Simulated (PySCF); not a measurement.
# [SiPH4]− (SMILES [SiH2-]P): levels of theory compared

Wanted: a comparison of 6 runs (B2PLYP/STO-3G, B3LYP/STO-3G, M06-2X/STO-3G, PBE0/STO-3G, BCCD(T)/STO-3G, CCSD(T)/STO-3G) of [SiPH4]−. 

The results are computed with PySCF 2.14.0.

2 further runs of the same task are left out: 2 set aside as unsound or not needed.

### 1 The structure to begin with

[SiPH4]−: 6 atoms, total charge -1, spin state singlet. SMILES: `[SiH2-]P`. The Si1–H4 distance was set to 2.706 Å, away from the relaxed value. At this shape a bond of the SMILES string is far longer than usual.

Bond lengths: Si1–P2 2.225 Å, Si1–H3 1.503 Å, P2–H5 1.375 Å, P2–H6 1.375 Å. Angles: Si1–P2–H5 94.0°, Si1–P2–H6 94.1°, P2–Si1–H3 96.4°, H5–P2–H6 91.3°.

### 2 The energy at B2PLYP/STO-3G (run 1)

File mol.xyz:

```xyz
6
H4PSi
Si     1.157430    -0.709244     0.709968
P      0.444550     1.381986     0.975188
H      0.412690    -1.289984     1.879448
H     -0.642080    -1.408110    -1.185860
H      1.207180     1.876046    -0.057232
H      1.419130     1.702336     1.891428
```

File run.py:

```python
from pyscf import gto, dft, mp

mol = gto.M(
    atom='mol.xyz',
    charge=-1,
    basis='sto-3g',
    max_memory=1860,
    verbose=3,
)

calc0 = dft.RKS(mol, xc='0.53*HF + 0.47*B88, 0.73*LYP')
calc0.grids.level = 5
calc0.conv_tol = 1e-10
calc0.kernel()
if not calc0.converged:
    calc0 = calc0.newton().run(calc0.mo_coeff, calc0.mo_occ)

pt = mp.MP2(calc0, frozen=10).run()
e_final = calc0.e_tot + 0.27 * pt.e_corr
print('PT2 part  %.8f' % (0.27 * pt.e_corr))
print('E = %.10f Eh' % e_final)
```

On the command line:

```
$ OMP_NUM_THREADS=1 python run.py
```

The program printed:

```text
converged SCF energy = -625.336172018715
E(RMP2) = -625.470695776023  E_corr = -0.134523757307867
E(SCS-RMP2) = -625.493239059311  E_corr = -0.157067040595851
PT2 part  -0.03632141
E = -625.3724934332 Eh
```

It took 3.6 s on 1 thread of Arm Neoverse V1, shared host; peak memory 0.21 GiB.

### 3 The energy at B3LYP/STO-3G (run 2)

File calc.py:

```python
from pyscf import gto, dft

mol = gto.M(
    atom=[
    ('Si', (1.157430, -0.709244, 0.709968)),
    ('P', (0.444550, 1.381986, 0.975188)),
    ('H', (0.412690, -1.289984, 1.879448)),
    ('H', (-0.642080, -1.408110, -1.185860)),
    ('H', (1.207180, 1.876046, -0.057232)),
    ('H', (1.419130, 1.702336, 1.891428)),
],
    verbose=3,
    basis='sto-3g',
    max_memory=1860,
    charge=-1,
)

myscf = dft.RKS(mol, xc='b3lyp')
myscf.conv_tol = 1e-10
myscf.grids.level = 5
myscf.kernel()
if not myscf.converged:
    myscf = myscf.newton().run(myscf.mo_coeff, myscf.mo_occ)

e_tot = myscf.e_tot
print('E = %.10f Eh' % e_tot)
```

On the command line:

```
$ OMP_NUM_THREADS=1 python calc.py
```

The program printed:

```text
converged SCF energy = -625.713904059188
E = -625.7139040592 Eh
```

Run time: 5.4 s. Hardware: 1 thread of Arm Neoverse V1, shared host; peak memory 0.21 GiB.

Runs 3 to 5 aren't shown in full; the table further down has their settings and results.

### 4 The energy at CCSD(T)/STO-3G (run 6)

File input.py:

```python
from pyscf import gto, cc

molecule = gto.M(
    atom='''
Si       1.157430      -0.709244       0.709968
P        0.444550       1.381986       0.975188
H        0.412690      -1.289984       1.879448
H       -0.642080      -1.408110      -1.185860
H        1.207180       1.876046      -0.057232
H        1.419130       1.702336       1.891428
''',
    spin=0,
    basis='sto-3g',
    verbose=3,
    charge=-1,
    max_memory=1860,
)

mf = molecule.RHF()
mf.conv_tol = 1e-10
mf.kernel()
if not mf.converged:
    mf = mf.newton().run(mf.mo_coeff, mf.mo_occ)

mycc = cc.CCSD(mf, frozen=10)
mycc.kernel()
e_t = mycc.ccsd_t()
e_final = mycc.e_tot + e_t
print('Final energy', e_final)
```

On the command line:

```
$ OMP_NUM_THREADS=1 python input.py
```

The program printed:

```text
converged SCF energy = -624.45332070128
E(CCSD) = -624.5865137946166  E_corr = -0.1331930933369443
CCSD(T) correction = -0.00257158024660435
Final energy -624.5890853748632
```

It took 1 s on 1 thread of Arm Neoverse V1, shared host; peak memory 0.12 GiB.

### 5 The series

```
run           level  frozen core orbitals  integration grid  energy (Eh)  HOMO energy (eV)  LUMO energy (eV)  HOMO–LUMO gap (eV)  wall time
  1   B2PLYP/STO-3G                    10                 5  -625.372493              4.48             10.60                6.12      3.6 s
  2    B3LYP/STO-3G                     –                 5  -625.713904              5.29              9.15                3.86      5.4 s
  3   M06-2X/STO-3G                     –                 5  -625.700671              4.23             10.17                5.93      5.1 s
  4     PBE0/STO-3G                     –                 5  -625.446712              5.19              9.38                4.19      4.5 s
  5  BCCD(T)/STO-3G                    10                 –  -624.588270                 –                 –                   –      1.4 s
  6  CCSD(T)/STO-3G                    10                 –  -624.589085              3.31             12.79                9.48        1 s
```

### 6 Outcome

```
                                                    quantity          value
                                         run 6: total energy  -624.58909 Eh
                  run 6: HOMO energy (Hartree–Fock orbitals)        3.31 eV
                  run 6: LUMO energy (Hartree–Fock orbitals)       12.79 eV
run 6: HOMO–LUMO gap (to an unbound level, set by the basis)        9.48 eV
         run 6: correlation energy (10 core orbitals frozen)     -135.8 mEh
                                       run 6: (T) correction      -2.57 mEh
                                        run 6: T1 diagnostic          0.055
```

What this shows: Over runs 1, 2, 3, 4 the HOMO–LUMO gap runs from 3.86 eV (B3LYP/STO-3G) to 6.12 eV (B2PLYP/STO-3G). The empty levels of an anion lie above zero and hang on the basis. A double hybrid's value is that of its SCF part. Totals of different functionals can't be ranked against each other. In runs 1, 2, 3, 4, 6 the HOMO lies above zero, so the outermost electron may be held by the basis alone. In run 6 the T1 diagnostic is large, so a single reference may not serve. In runs 1, 2, 3, 4, 5, 6 the basis is minimal, so the values are rough. All runs together took 21 s, the longest 5.4 s.
